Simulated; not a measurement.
Input (wB97X-V/def2-TZVP):

Input:
```yaml
crystal:
  periodic: [false, false, false]
  atoms:
    - {symbol: C, position_ang: [0.04971801, 0.58373572, -0.00114401]}
    - {symbol: O, position_ang: [0.07409359, -0.58783396, -0.00094961]}
    - {symbol: H, position_ang: [-0.89105678, 1.20025732, 0.01446098]}
basis:
  gaussian:
    orbitals: def2-TZVP
hamiltonian:
  xc: {name: wB97X-V}
magnetization: {spin_polarized: true, initial_magnetization: 1}
relax: {f_tol: 0.003, max_steps: 100}
```

End of the output:

```
relax step   3: F+E_penalty+E_count = -3098.30148833 eV  Δ(F+E_penalty+E_count) = -1.661e-6 eV  max|allowed force component| = 1.257e-3 eV/Å  Δτ_max = 0.0003 Å  (29 SCF iters, accepted)
integrals: 0.01 GiB planned
375 factors; their error is unknown
integrals: 0.04 GiB planned
93 factors; integrals over basis functions are off by at most 8.7e-6 eV
mean field: 0.21 GiB planned
mean field evaluation 32: about -3094.9859 eV, gradient 3.2e1 eV
mean field -3098.30148833 eV, -113.8604795920 hartree, gradient 6.1e-5 eV, S^2 0.753352; 1 other end points of the search recorded, 0 dependent functions left out
the calculation of the forces begins
reference -3098.30148791 eV, -113.8604795765 hartree; 8, 7 occupied and 60, 61 virtual orbitals, 375 factors
Total energy: -3098.30148791 eV, -113.8604795765 hartree
Atom 0 at     0.050011     0.584120    -0.001149 Å, force     0.001257    -0.000343    -0.000021 eV/Å
Atom 1 at     0.073727    -0.587718    -0.000943 Å, force    -0.000216    -0.000064     0.000004 eV/Å
Atom 2 at    -0.890983     1.199757     0.014460 Å, force    -0.001041     0.000408     0.000017 eV/Å
Dipole moment:    -0.215613     0.275893     0.003507 e Å
```

It need not be the lowest isomer of its formula.
